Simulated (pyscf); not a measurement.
# Routes from `[Cl][GeH2][Cl]` + `[NH3]`

Candidate steps break at most two bonds and form at most two. Each was searched with GFN2-xTB (tblite) first. Single points on ωB97X-D3(BJ)/def2-SVP structures (PySCF, gas phase). Energies: ωB97M-D3(BJ)/def2-TZVP, eV, from the separated reactants, singlet surface; ΔG‡ with ideal gas, 1 atm, RRHO with modes under 100 cm⁻¹ raised to 100, one conformer, R ln 2 for chiral ones without a mode under 150 cm⁻¹.

```json
[
 {"products": "HCl + H₂N–GeH₂–Cl", "type": "four-centre exchange", "ΔE‡": "0.45", "ΔE": "+0.59", "ΔG‡ 298 K": "–", "ΔG‡ 900 K": "–", "ν‡ (cm⁻¹)": "617i"},
 {"products": "H₂N–GeH(Cl)–Cl + H₂", "type": "four-centre exchange", "ΔE‡": "1.90", "ΔE": "+0.02", "ΔG‡ 298 K": "2.25", "ΔG‡ 900 K": "3.14", "ν‡ (cm⁻¹)": "1600i"}
]
```

A dash marks a saddle under its separated products, whose escape then sets the rate. Row 1: On the reactant side the descent ends in an adduct with a Ge–N contact, 0.04 eV under the separated species and 0.49 eV under the saddle at ωB97X-D3(BJ)/def2-TZVP. On the product side the descent ends in a complex, 0.32 eV under the separated species and 0.13 eV under the saddle at ωB97X-D3(BJ)/def2-TZVP. Row 2: On the reactant side the descent ends in a complex, 0.33 eV under the separated species and 2.19 eV under the saddle at ωB97X-D3(BJ)/def2-TZVP. 

Plain bond fissions and candidates not yet searched are not listed, and one of them may be faster. Each barrier is that of the saddle found; lower ones may exist. Elements up to Kr have no core potential and no relativistic terms here.
